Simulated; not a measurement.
1T (CdI2-type) TaSe2 (undistorted form, which takes a superstructure on cooling), treated with r²SCAN+rVV10 (plane waves, PAW).

Run with plane-wave cutoff 500 eV, 18×18×6 k mesh (along the axes of the cell as run), Fermi–Dirac smearing 0.05 eV, scalar-relativistic PAW data made under PBE.

Computed at the level's own relaxed cell.

Q: Give the computed volume per atom, lattice parameter a and lattice parameter c.

A: 
- volume per atom = 22.11 Å³/atom
- lattice parameter a = 3.485 Å
- lattice parameter c = 6.307 Å

The run finds no gap.

Note: the relaxation could not lower the start's symmetry, so the cell can be a saddle point above a distorted one.

Spin–orbit coupling is not included.

Computed values are for the static lattice.
